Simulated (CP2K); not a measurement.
# C2H6B (SMILES B[CH]C) at UHF-D4/DZVP-GTH (core potential, admm exchange PBEX, admm type ADMM1, ngrids 5), part 2 of 2

CP2K 2026.2. The steps go on from the part before.

## (3) The distorted shape, same level

Input file molecule.pdb:

```
HETATM    1 B    MOL A   1      -0.686   0.713  -0.933  1.00  0.00           B
HETATM    2 C    MOL A   1       0.212   0.495   0.062  1.00  0.00           C
HETATM    3 C    MOL A   1       0.461  -0.800   0.729  1.00  0.00           C
HETATM    4 H    MOL A   1      -1.214  -0.195  -1.456  1.00  0.00           H
HETATM    5 H    MOL A   1      -0.934   1.808  -1.271  1.00  0.00           H
HETATM    6 H    MOL A   1       0.832   1.299   0.448  1.00  0.00           H
HETATM    7 H    MOL A   1      -0.168  -1.590   0.327  1.00  0.00           H
HETATM    8 H    MOL A   1       1.511  -1.087   0.620  1.00  0.00           H
HETATM    9 H    MOL A   1       0.287  -0.717   1.806  1.00  0.00           H
END
```

Input file run.inp:

```
&GLOBAL
  PROJECT_NAME run
  RUN_TYPE ENERGY_FORCE
  PRINT_LEVEL MEDIUM
&END

&FORCE_EVAL
  METHOD Quickstep
  &DFT
    BASIS_SET_FILE_NAME GTH_BASIS_SETS
    BASIS_SET_FILE_NAME BASIS_ADMM_UZH
    POTENTIAL_FILE_NAME GTH_POTENTIALS
    CHARGE 0
    MULTIPLICITY 2
    SPIN_POLARIZED T
    &QS
      METHOD GPW
      EPS_DEFAULT 1.0E-10
    &END
    &MGRID
      CUTOFF 320
      REL_CUTOFF 40
      NGRIDS 5
    &END
    &POISSON
      PERIODIC NONE
      POISSON_SOLVER WAVELET
    &END
    &SCF
      SCF_GUESS ATOMIC
      EPS_SCF 1.0E-06
      MAX_SCF 50
      &OT ON
        MINIMIZER DIIS
        PRECONDITIONER FULL_ALL
      &END
      &OUTER_SCF
        EPS_SCF 1.0E-06
        MAX_SCF 5
      &END
    &END
    &XC
      &XC_FUNCTIONAL NONE
      &END
      &HF
        FRACTION 1
        &SCREENING
          EPS_SCHWARZ 1.0E-09
          SCREEN_ON_INITIAL_P F
        &END
        &INTERACTION_POTENTIAL
          POTENTIAL_TYPE COULOMB
        &END
        &MEMORY
          MAX_MEMORY 1050
        &END
      &END
      &VDW_POTENTIAL
        POTENTIAL_TYPE PAIR_POTENTIAL
        &PAIR_POTENTIAL
          TYPE DFTD4
          REFERENCE_FUNCTIONAL HF
        &END
      &END
    &END
    &AUXILIARY_DENSITY_MATRIX_METHOD
      ADMM_TYPE ADMM1
      EXCH_CORRECTION_FUNC PBEX
    &END
    &LOCALIZE
      METHOD JACOBI
      OPERATOR BERRY
      EPS_LOCALIZATION 1.0E-5
      &PRINT
        &WANNIER_CENTERS
          IONS+CENTERS T
          FILENAME =centres.xyz
        &END
        &WANNIER_SPREADS
          FILENAME =spreads.txt
        &END
      &END
    &END
    &PRINT
      &MOMENTS
        PERIODIC F
        REFERENCE COM
        MAX_MOMENT 2
      &END
      &MO_CUBES
        NLUMO 3
        NHOMO -1
        WRITE_CUBE F
      &END
      &LOWDIN ON
      &END
      &HIRSHFELD OFF
      &END
      &EEQ_CHARGES ON
      &END
      &OVERLAP_CONDITION ON
      &END
      &KINETIC_ENERGY ON
      &END
    &END
  &END
  &SUBSYS
    &CELL
      ABC [angstrom] 10.4 10.4 10.4
      PERIODIC NONE
    &END
    &TOPOLOGY
      COORD_FILE_NAME molecule.pdb
      COORD_FILE_FORMAT PDB
      CONN_FILE_FORMAT OFF
      &CENTER_COORDINATES
      &END
    &END
    &KIND B
      BASIS_SET ORB DZVP-GTH-q3
      BASIS_SET AUX_FIT admm-dz-q3
      POTENTIAL GTH-PBE-q3
    &END
    &KIND C
      BASIS_SET ORB DZVP-GTH-q4
      BASIS_SET AUX_FIT admm-dz-q4
      POTENTIAL GTH-PBE-q4
    &END
    &KIND H
      BASIS_SET ORB DZVP-GTH-q1
      BASIS_SET AUX_FIT admm-dz-q1
      POTENTIAL GTH-PBE-q1
    &END
  &END
  &PRINT
    &FORCES ON
    &END
  &END
&END
```

The run is started by

```console
$ OMP_NUM_THREADS=1 cp2k.psmp -i run.inp > run.out 2>&1
```

The log of the run:

```text
CP2K| version string:                                       CP2K version 2026.2
[...]
 GLOBAL| Method name                                                        CP2K
[...]
 GLOBAL| Run type                                                   ENERGY_FORCE
[...]
 DFT| Spin unrestricted (spin-polarized) Kohn-Sham calculation               UKS
 DFT| Multiplicity                                                             2
[...]
 DFT| Charge                                                                   0
[...]
 QS| Method:                                                                 GPW
[...]
 QS| Density cutoff [a.u.]:                                                160.0
[...]
 QS| Relative density cutoff [a.u.]:                                        20.0
[...]
                             - Atoms:                                          9
[...]
                             - Spherical basis functions:                     69
[...]
 Number of electrons:                                                          9
[...]
     1 OT DIIS     0.15E+00    4.1     0.12061399       -15.6006597640 -1.56E+01
[...]
    23 OT DIIS     0.15E+00    3.6     0.00000081       -17.1178100037 -1.81E-10
  *** SCF run converged in    23 steps ***
[...]
  Overlap energy of the core charge distribution:               0.00001503293119
  Self energy of the core charge distribution:                -41.19229859044179
  Core Hamiltonian energy:                                     13.50818881367287
  Hartree energy:                                              16.77802680699900
  Exchange-correlation energy:                                 -0.00542004203407
  Hartree-Fock Exchange energy:                                -6.18931354655001
  Dispersion energy:                                           -0.01700847830644
  Total energy:                                               -17.11781000372924
[...]
                     Mulliken Population Analysis
 #  Atom  Element  Kind  Atomic population (alpha,beta) Net charge  Spin moment
       1     B        1         2.003254     1.800871    -0.804125     0.202383
       2     C        2         2.336236     1.383960     0.279804     0.952277
       3     C        2         2.138030     2.291912    -0.429942    -0.153883
       4     H        3         0.427679     0.439756     0.132565    -0.012077
       5     H        3         0.416504     0.427877     0.155619    -0.011373
       6     H        3         0.371227     0.440772     0.188001    -0.069545
       7     H        3         0.411613     0.408252     0.180136     0.003361
       8     H        3         0.449676     0.401623     0.148701     0.048053
       9     H        3         0.445781     0.404978     0.149241     0.040804
 # Total charge and spin        9.000000     8.000000    -0.000000     1.000000
[...]
  Dipole moment [Debye]
    X=  0.1124819E+01 Y= -0.5162945E+00 Z=  0.1324422E+01  Total=      1.8126975
  Quadrupole moment [Debye*Angstrom]
[...]
 WARNING : did not converge in ot_eigensolver
 number of iterations          299  exceeded maximum
 current gradient / target gradient   2.6971397366079363E-004  /    1.0000000000000001E-005
[...]
 WARNING : did not converge in ot_eigensolver
 number of iterations          299  exceeded maximum
 current gradient / target gradient   1.7879465704142615E-004  /    1.0000000000000001E-005
[...]
 HOMO - LUMO gap [eV] :   12.572417
 ENERGY| Total FORCE_EVAL ( QS ) energy [hartree]            -17.117810003820971
 FORCES| Atomic forces [hartree/bohr]
 FORCES|   Atom     x               y               z               |f|
 FORCES|      1 -1.03320974E-01  2.73966749E-02 -1.15680132E-01   1.57504586E-01
 FORCES|      2  1.09827961E-01 -1.15844534E-02  1.17553081E-01   1.61291995E-01
 FORCES|      3  5.50747792E-03 -1.40493034E-02  9.52355050E-03   1.78441378E-02
 FORCES|      4 -1.06920026E-02 -1.18024031E-02 -9.76435498E-03   1.86804247E-02
 FORCES|      5 -6.14128508E-03  1.53593665E-02 -8.55782662E-03   1.86242293E-02
 FORCES|      6  3.91375371E-03  4.83485223E-03  3.48124820E-03   7.12827842E-03
 FORCES|      7 -2.49163932E-03 -5.82824544E-03 -8.57063474E-04   6.39619178E-03
 FORCES|      8  4.72256261E-03 -3.23697692E-03 -4.63651109E-04   5.74417875E-03
 FORCES|      9 -1.21856481E-03 -1.10335872E-03  4.80054421E-03   5.07420194E-03
 FORCES| Sum     1.07289342E-04 -1.38473390E-05  3.53958104E-05
 FORCES| Total atomic force                                       1.13822736E-04
[...]
```

It also wrote centres.xyz:

```text
18
 Particles+Wannier centers. Iteration:1_0
  B         4.3655000000        5.8040000000        4.0920000000
  C         5.2635000000        5.5860000000        5.0870000000
  C         5.5125000000        4.2910000000        5.7540000000
  H         3.8375000000        4.8960000000        3.5690000000
  H         4.1175000000        6.8990000000        3.7540000000
  H         5.8835000000        6.3900000000        5.4730000000
  H         4.8835000000        3.5010000000        5.3520000000
  H         6.5625000000        4.0040000000        5.6450000000
  H         5.3385000000        4.3740000000        6.8310000000
  X        -4.7371377481       -4.2879279829       -5.0460240683
  X        -5.0097070507        4.3484723797       -3.9117949622
  X         3.9526740646        5.1179156793        3.7011086866
  X        -5.0069753142        4.9539022668       -4.9968982123
  X        -4.1693123494        4.0930174617       -4.7213022437
  X         5.0903095212        3.7590018334       -4.9153391562
  X         4.7142415168       -4.6798869931        5.0068696917
  X         4.1830627937       -3.7664873788        3.8219496321
  X        -5.1678780530       -4.7918433419        4.5166690125
      17
 Particles+Wannier centers. Iteration:1_0
  B         4.3655000000        5.8040000000        4.0920000000
  C         5.2635000000        5.5860000000        5.0870000000
  C         5.5125000000        4.2910000000        5.7540000000
  H         3.8375000000        4.8960000000        3.5690000000
  H         4.1175000000        6.8990000000        3.7540000000
  H         5.8835000000        6.3900000000        5.4730000000
  H         4.8835000000        3.5010000000        5.3520000000
  H         6.5625000000        4.0040000000        5.6450000000
  H         5.3385000000        4.3740000000        6.8310000000
  X        -5.0065037610        4.3647010622       -3.9517029216
  X        -4.7018190183       -4.2552344901       -5.0499274387
  X         4.1648588927       -3.7562703963        3.8341957947
  X        -5.0204869354        4.9198149922       -4.9701875696
  X        -4.2080067493        4.1296684291       -4.7339765490
  X         5.0927133766        3.7589308119       -4.9127093581
  X         4.8654250958       -4.7238998894        4.6478771423
  X         3.9642429039        5.1095074721        3.6825877063
```

It also wrote spreads.txt:

```text
9
1_0
     1      2.39177209      2.29627810
     2      2.50031287      2.39045747
     3      2.92816400      2.78661716
     4      2.40265691      2.30306541
     5      2.49140667      2.38364008
     6      2.44364160      2.34402035
     7      3.22265496      3.04666806
     8      2.92597139      2.78365248
     9      3.24572718      3.06634667
 Total    24.5523076757   23.4007457697
     8
1_0
     1      2.66588026      2.54068508
     2      2.29846388      2.21029919
     3      2.88318694      2.74511155
     4      2.35180463      2.25680541
     5      2.68580068      2.56114532
     6      2.44254279      2.34299908
     7      2.09165774      2.01880206
     8      2.88673588      2.74909693
 Total    20.3060728008   19.4249446332
```

Wall time 89 s (1 thread of Arm Neoverse V1, shared host); peak memory 1.1 GiB.

Atomic charges (e):

```tsv
atom	Mulliken	Löwdin
B1	-0.804	-0.005
C2	+0.280	-0.016
C3	-0.430	-0.132
H4	+0.133	-0.052
H5	+0.156	-0.048
H6	+0.188	+0.064
H7	+0.180	+0.058
H8	+0.149	+0.066
H9	+0.149	+0.065
```

## (4) What came out

What follows sums up all 2 parts.

At UHF-D4/DZVP-GTH (core potential, admm exchange PBEX, admm type ADMM1, ngrids 5):

| quantity | value |
| --- | --- |
| first shape: total energy | -17.14530 Eh |
| first shape: dipole moment | 1.41 D |
| first shape: HOMO energy (highest over α and β) | -9.60 eV |
| first shape: LUMO energy (lowest over α and β) | 0.92 eV |
| first shape: dispersion energy | -43.33 kJ/mol |
| first shape: ⟨S²⟩ | 0.757 |
| first shape: largest force on an atom | 1.044 eV/Å |
| distorted shape: total energy | -17.11781 Eh |
| distorted shape: dipole moment | 1.81 D |
| distorted shape: HOMO energy (highest over α and β) | -10.15 eV |
| distorted shape: LUMO energy (lowest over α and β) | 0.63 eV |
| distorted shape: dispersion energy | -44.66 kJ/mol |
| distorted shape: ⟨S²⟩ | 0.757 |
| distorted shape: largest force on an atom | 8.294 eV/Å |
| energy change with the B1–C2 bond shortened from 1.509 to 1.358 Å | 0.748 eV |

With the B1–C2 bond shortened from 1.509 to 1.358 Å the energy rises by 0.75 eV (72.2 kJ/mol). The first shape isn't relaxed at this level, so the change isn't measured from a minimum. The largest force (first shape) is 1.04 eV/Å: the shape isn't a stationary point for this species at this level.
